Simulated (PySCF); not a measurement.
Excitations are Tamm–Dancoff values on a coarser integration grid. The basis has no diffuse functions, so Rydberg states are missing or too high.

**C$_{4}$H$_{6}$, SMILES `C=C=CC` (charge 0, multiplicity 1)**

Calculation: PBE-D3(BJ)/def2-TZVP // PBE0-D3(BJ)/def2-TZVP (PySCF).

```yaml
HOMO: -6.05 eV
dipole_moment: 0.096 e·Å
HOMO–LUMO gap: 5.43 eV
LUMO: -0.62 eV
S1 excitation (TDA): 5.52 eV
S1 oscillator strength: 0.000
T1 excitation (TDA): 4.66 eV
S1–T1 gap (TDA): 0.86 eV
vertical ionisation energy (Delta-SCF): 9.30 eV
total_energy: -155.8191 Ha
cost: very roughly 100 core-seconds
```

```xyz
10

C      1.9578     0.6980     0.2809
C      0.8804     0.0720    -0.0920
C     -0.2004    -0.5511    -0.4618
C     -1.5760    -0.2552     0.0508
H      2.5474     0.3525     1.1244
H      2.3039     1.5849    -0.2407
H     -0.1017    -1.3470    -1.1980
H     -1.5591     0.5552     0.7795
H     -2.2416     0.0301    -0.7690
H     -2.0106    -1.1393     0.5261
```
Charge 0, spin multiplicity 1.
